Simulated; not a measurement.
acetaldehyde (C₂H₄O), singlet, at a GFN2-xTB geometry. Base run: the program with MP2/3-21G.

Here is a job for the program.
Input:
```yaml
crystal:
  periodic: [false, false, false]
  atoms:
    - {symbol: O, position_ang: [1.20672607, 0.36644457, 0.00642545]}
    - {symbol: C, position_ang: [0.01248163, 0.45228741, 0.00327029]}
    - {symbol: H, position_ang: [-0.48852236, 1.44192608, 0.00875885]}
    - {symbol: C, position_ang: [-0.94393043, -0.69704107, -0.00795782]}
    - {symbol: H, position_ang: [-0.41035964, -1.64366932, -0.01303637]}
    - {symbol: H, position_ang: [-1.58588919, -0.63692185, 0.86908767]}
    - {symbol: H, position_ang: [-1.58034451, -0.62436951, -0.88808855]}
basis:
  gaussian:
    orbitals: 3-21G.json
magnetization: {spin_polarized: false}
correlation: {method: mp2}
```
The basis file holds 3-21G in the JSON format of the Basis Set Exchange.

Variants of this job, named by their change:

```tsv
change	ΔE vs base (eV)	SCF-reference <S^2>
base	0.00	0.000
charge = -1; multiplicity = 2	3.84	0.761
charge = 2; multiplicity = 1	29.89	0.000
charge = 1; multiplicity = 4	16.76	3.765
charge = 1; multiplicity = 2	9.83	0.784
charge = 0; multiplicity = 5	16.62	6.016
charge = 0; multiplicity = 3	4.33	2.011
reference = unrestricted	0.00	0.000
```

All states are at the same geometry, so the differences are vertical. Another spin state of an ion may lie lower. Anions depend strongly on diffuse functions, and one that lies above the neutral species isn't bound at this level. A row whose <S^2> is well above S(S+1) is a mixture of spin states.
